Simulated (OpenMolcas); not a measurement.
# CH5BCl− (SMILES C[BH2-]Cl): levels of theory compared

Aim: a comparison of 5 runs (HF/STO-3G, HF/3-21G, HF/cc-pV(T+d)Z, B3LYP/6-31G*, PBE0/def2-SVP) of CH5BCl−. 

The results are computed with OpenMolcas 26.06.

1 further run of the same task is left out (set aside as unsound or not needed).

### Step 1. The structure to begin with

CH5BCl−: 8 atoms, total charge -1, spin state singlet. SMILES: `C[BH2-]Cl`. The coordinates come from a GFN2-xTB relaxation.

Bond lengths: C1–B2 1.631 Å, B2–Cl3 1.898 Å, C1–H4 1.092 Å, C1–H5 1.092 Å, C1–H6 1.094 Å, B2–H7 1.209 Å, B2–H8 1.209 Å. Some angles: C1–B2–Cl3 107.8°, C1–B2–H7 112.7°, C1–B2–H8 112.6°, Cl3–B2–H7 105.6°, Cl3–B2–H8 105.6°, B2–C1–H4 112.4°, B2–C1–H5 112.3°, B2–C1–H6 110.4°, H7–B2–H8 111.9°, H4–C1–H5 107.1°.

### Step 2. Energy and gradient at HF/STO-3G (run 1)

test.inp reads:

```
&GATEWAY
BASLIB=$CurrDir
COORD
8
angstrom
C       -0.250810       0.813210      -0.116160
B        0.045260      -0.779890       0.071810
Cl       1.891270      -0.985600       0.462900
H       -0.018060       1.387960       0.783050
H        0.327230       1.249260      -0.933990
H       -1.308080       0.980960      -0.342480
H       -0.541280      -1.254220       1.016390
H       -0.145530      -1.411680      -0.941510
BASIS=STO-3G
GROUP=NoSym
&SEWARD
&SCF
CHARGE=-1
THRESHOLDS=1e-10 1e-07 1e-07 1e-05
PRORBITALS=0
&ALASKA
```

The basis set STO-3G is read from a file made from the Basis Set Exchange's data (not shown).

On the command line:

```console
$ export MOLCAS_MEM=1860
$ pymolcas test.inp > test.log
```

Output:

```text
--- Start Module: gateway ---
[...]
--- Stop Module: gateway /rc=_RC_ALL_IS_WELL_ ---
[...]
      Basis functions           24
[...]
--- Start Module: scf ---
[...]
       Convergence after  12 Iterations
[...]
::    Total SCF energy                               -519.2459231515
[...]
      Total spin, S                                     0.0000000000
[...]
      Total electronic charge=   34.000000
      Total            charge=   -1.000000
[...]
      Dipole Moment (debye):
      Origin of the operator (angstrom)=    0.9827   -0.5131    0.2406
                   X=  9.2839E-01               Y=  1.2297E+00               Z=  8.9451E-02           Total=  1.5434E+00
      Center of Charge (angstrom)
[...]
--- Stop Module: scf /rc=_RC_ALL_IS_WELL_ ---
--- Start Module: alaska ---
[...]
 *              Molecular gradients               *
 **************************************************
  Irreducible representation: a
 ------------------------------------------------------------------------------------------
                              X                       Y                       Z
 ------------------------------------------------------------------------------------------
  C1                4.70084495150225E-03    3.48412522111463E-03    7.28957986064427E-04
  B2                2.35899571855560E-02    1.63948334610433E-02    3.56505367341242E-03
  CL3              -2.27703797801126E-02    3.19971778019168E-03   -4.80755462012938E-03
  H4                1.89074809433004E-03    1.71784899338467E-03    4.77488910885793E-03
  H5                3.61477061240856E-03    9.99729293815310E-04   -3.90688201533385E-03
  H6               -5.44585436892531E-03   -2.13682380932834E-03   -9.38394310322055E-04
  H7               -6.64047909738974E-03   -1.02164531939899E-02    1.97969216219351E-02
  H8                1.06039240264622E-03   -1.34429777462386E-02   -1.92129914444958E-02
[...]
--- Stop Module: alaska /rc=_RC_ALL_IS_WELL_ ---
[...]
```

Wall time 2 s (1 thread of Arm Neoverse V1, shared host); peak memory 0.37 GiB.

### Step 3. Energy and forces at HF/3-21G (run 2)

struct.xyz reads:

```xyz
8

C     -0.250810     0.813210    -0.116160
B      0.045260    -0.779890     0.071810
Cl     1.891270    -0.985600     0.462900
H     -0.018060     1.387960     0.783050
H      0.327230     1.249260    -0.933990
H     -1.308080     0.980960    -0.342480
H     -0.541280    -1.254220     1.016390
H     -0.145530    -1.411680    -0.941510
```

run.input reads:

```
* CH5BCl Hartree-Fock

&GATEWAY
  BasLib
  $CurrDir
  Coord
  struct.xyz
  Basis
  3-21G
  Group
  NoSym

&SEWARD

&SCF
  Charge
  -1
  Thresholds
  1e-10 1e-07 1e-07 1e-05
  PrOrbitals
  1

&ALASKA
```

The basis set 3-21G is read from a file made from the Basis Set Exchange's data (not shown).

On the command line:

```console
$ export MOLCAS_MEM=1860
$ pymolcas run.input > run.log
```

Output:

```text
--- Start Module: gateway ---
[...]
--- Stop Module: gateway /rc=_RC_ALL_IS_WELL_ ---
[...]
      Basis functions           41
[...]
--- Start Module: scf ---
[...]
       Convergence after  15 Iterations
[...]
::    Total SCF energy                               -522.4546406397
[...]
      Total spin, S                                     0.0000000000
[...]
      Total electronic charge=   34.000000
      Total            charge=   -1.000000
[...]
      Dipole Moment (debye):
      Origin of the operator (angstrom)=    0.9827   -0.5131    0.2406
                   X=  5.6493E-01               Y=  1.3617E+00               Z=  5.7156E-03           Total=  1.4743E+00
      Center of Charge (angstrom)
[...]
--- Stop Module: scf /rc=_RC_ALL_IS_WELL_ ---
--- Start Module: alaska ---
[...]
 *              Molecular gradients               *
 **************************************************
  Irreducible representation: a
 ------------------------------------------------------------------------------------------
                              X                       Y                       Z
 ------------------------------------------------------------------------------------------
  C1                3.75564264512773E-03   -5.42196286689478E-03    1.23792265531764E-03
  B2                3.44341281740008E-02   -5.87927829494359E-03    7.53815014300108E-03
  CL3              -4.70556050249886E-02    5.96947536850845E-03   -9.96819911026492E-03
  H4                2.30138939217861E-05    1.34437072125859E-03    1.60159323082443E-04
  H5                1.05062083383789E-04    1.28253878253437E-03   -3.58131527661509E-04
  H6                3.40546537037856E-04   -5.99941301449025E-05    6.44269721666868E-05
  H7                4.71783894382893E-03    1.24321933180283E-03   -1.53590160062533E-03
  H8                3.67937274768804E-03    1.52163108788250E-03    2.86157314497748E-03
[...]
--- Stop Module: alaska /rc=_RC_ALL_IS_WELL_ ---
[...]
```

Wall time 2.2 s (1 thread of Arm Neoverse V1, shared host); peak memory 0.37 GiB.

### Step 4. Energy and forces at HF/cc-pV(T+d)Z (RICD fitting) (run 3)

run.input reads:

```
&GATEWAY
  BasLib=$CurrDir
  BasisSet
  C.cc-pVTpdZ....
  C1 -0.250810 0.813210 -0.116160 angstrom
  End of Basis
  BasisSet
  B.cc-pVTpdZ....
  B2 0.045260 -0.779890 0.071810 angstrom
  End of Basis
  BasisSet
  Cl.cc-pVTpdZ....
  Cl3 1.891270 -0.985600 0.462900 angstrom
  End of Basis
  BasisSet
  H.cc-pVTpdZ....
  H4 -0.018060 1.387960 0.783050 angstrom
  H5 0.327230 1.249260 -0.933990 angstrom
  H6 -1.308080 0.980960 -0.342480 angstrom
  H7 -0.541280 -1.254220 1.016390 angstrom
  H8 -0.145530 -1.411680 -0.941510 angstrom
  End of Basis
  RICD
  aCD

&SEWARD

&SCF
  Charge=-1
  PrOrbitals=0

&ALASKA
```

The basis set cc-pV(T+d)Z is read from a file made from the Basis Set Exchange's data (not shown).

On the command line:

```console
$ export MOLCAS_MEM=1860
$ pymolcas run.input > run.log
```

Output:

```text
--- Start Module: gateway ---
[...]
--- Stop Module: gateway /rc=_RC_ALL_IS_WELL_ ---
[...]
      Basis functions          169
[...]
--- Start Module: scf ---
[...]
       Convergence after  13 Iterations
[...]
::    Total SCF energy                               -525.0603867848
[...]
      Total spin, S                                     0.0000000000
[...]
      Total electronic charge=   34.000000
      Total            charge=   -1.000000
[...]
      Dipole Moment (debye):
      Origin of the operator (angstrom)=    0.9827   -0.5131    0.2406
                   X=  1.1523E+00               Y=  1.1518E+00               Z=  1.4202E-01           Total=  1.6354E+00
      Center of Charge (angstrom)
[...]
--- Stop Module: scf /rc=_RC_ALL_IS_WELL_ ---
[...]
--- Start Module: alaska ---
[...]
 *              Molecular gradients               *
 **************************************************
  Irreducible representation: a
 ------------------------------------------------------------------------------------------
                              X                       Y                       Z
 ------------------------------------------------------------------------------------------
  C1                3.29633075008218E-03   -1.16540511944185E-03    8.01014753041951E-04
  B2                1.32006525071198E-02   -8.46699434868703E-03    3.43293999850858E-03
  CL3              -2.68679325541417E-02    4.12581261420497E-03   -5.72888287958229E-03
  H4                4.14948359702710E-04    9.26388357213037E-04    1.06561207054456E-03
  H5                8.03412811944737E-04    7.44150320755921E-04   -9.66909349586320E-04
  H6               -3.26024553612747E-04   -9.28829835902034E-04    2.28621654163597E-06
  H7                5.59029313670156E-03    2.10762397123099E-03   -3.17609718831280E-03
  H8                3.88831954220836E-03    2.65725404062800E-03    4.57003637879083E-03
[...]
--- Stop Module: alaska /rc=_RC_ALL_IS_WELL_ ---
[...]
```

Wall time 26 s (1 thread of Arm Neoverse V1, shared host); peak memory 0.43 GiB.

Run 4 isn't shown in full; the table further down has it.

### Step 5. Energy and gradient at PBE0/def2-SVP (run 5)

mol.xyz reads:

```xyz
8

C     -0.250810     0.813210    -0.116160
B      0.045260    -0.779890     0.071810
Cl     1.891270    -0.985600     0.462900
H     -0.018060     1.387960     0.783050
H      0.327230     1.249260    -0.933990
H     -1.308080     0.980960    -0.342480
H     -0.541280    -1.254220     1.016390
H     -0.145530    -1.411680    -0.941510
```

job.inp reads:

```
&GATEWAY
 BasLib
 $CurrDir
 Coord
 mol.xyz
 Basis
 def2-SVP
 Group
 NoSym

&SEWARD
 GridInput
 Grid=UltraFine
 End of Grid

&SCF
 Charge
 -1
 KSDFT
 PBE0
 Thresholds
 1e-10 1e-07 1e-07 1e-05
 PrOrbitals
 0

&ALASKA
```

The basis set def2-SVP is read from a file made from the Basis Set Exchange's data (not shown).

On the command line:

```console
$ export MOLCAS_MEM=1860
$ pymolcas job.inp > job.log
```

Output:

```text
--- Start Module: gateway ---
[...]
--- Stop Module: gateway /rc=_RC_ALL_IS_WELL_ ---
[...]
      Basis functions           71
[...]
--- Start Module: scf ---
[...]
       Convergence after  16 Iterations
[...]
::    Total KS-DFT energy                            -525.8042553864
[...]
      Total spin, S                                     0.0000000000
[...]
      Total electronic charge=   34.000000
      Total            charge=   -1.000000
[...]
      Dipole Moment (debye):
      Origin of the operator (angstrom)=    0.9827   -0.5131    0.2406
                   X=  1.7484E+00               Y=  1.1123E+00               Z=  2.6590E-01           Total=  2.0892E+00
      Center of Charge (angstrom)
[...]
--- Stop Module: scf /rc=_RC_ALL_IS_WELL_ ---
[...]
--- Start Module: alaska ---
[...]
 *              Molecular gradients               *
 **************************************************
  Irreducible representation: a
 ------------------------------------------------------------------------------------------
                              X                       Y                       Z
 ------------------------------------------------------------------------------------------
  C1                1.80759685717602E-03    1.21120840300497E-02   -5.72806208656962E-04
  B2               -2.78483773998683E-03   -1.38755246281961E-02    6.49020816132495E-04
  CL3              -1.69488722658038E-02    2.02385616353418E-03   -3.55341440771229E-03
  H4               -2.13827099456448E-03   -4.59378332919824E-03   -7.69804996053125E-03
  H5               -5.08474546827342E-03   -3.43439310898974E-03    6.87997844937183E-03
  H6                9.32536832217856E-03   -2.75247376765053E-03    2.09372715999234E-03
  H7                9.96482462625847E-03    4.51028345043669E-03   -8.72648915232332E-03
  H8                5.85893666295145E-03    6.00995119001024E-03    1.09280333036983E-02
[...]
--- Stop Module: alaska /rc=_RC_ALL_IS_WELL_ ---
[...]
```

Run time: 29 s. Hardware: 1 thread of Arm Neoverse V1, shared host; peak memory 0.42 GiB.

### Step 6. The series

```tsv
run	level	integral approximation	SCF convergence threshold	energy (Eh)	HOMO energy (eV)	LUMO energy (eV)	HOMO–LUMO gap (eV)	wall time
1	HF/STO-3G	none	1e-10	-519.245923	-2.22	20.17	22.39	2 s
2	HF/3-21G	none	1e-10	-522.454641	-4.78	12.50	17.28	2.2 s
3	HF/cc-pV(T+d)Z (RICD fitting)	RICD aCD	–	-525.060387	-5.00	8.51	13.52	26 s
4	B3LYP/6-31G* (Cartesian functions)	none	1e-10	-526.244133	-1.17	8.10	9.27	28 s
5	PBE0/def2-SVP	none	1e-10	-525.804255	-1.32	7.13	8.45	29 s
```

### Step 7. Outcome

| quantity | value |
| --- | --- |
| run 5: total energy | -525.80426 Eh |
| run 5: HOMO energy | -1.32 eV |
| run 5: LUMO energy | 7.13 eV |
| run 5: HOMO–LUMO gap (to an unbound level, set by the basis) | 8.45 eV |
| run 5: largest force on an atom | 0.897 eV/Å |

The HOMO–LUMO gap runs from 8.45 eV (PBE0/def2-SVP) to 22.39 eV (HF/STO-3G). The two ends differ in method and basis. The empty levels of an anion lie above zero and hang on the basis. Totals of different functionals can't be ranked against each other. In run 1 the basis is minimal, so the values are rough. All runs together took 87 s, the longest 29 s.
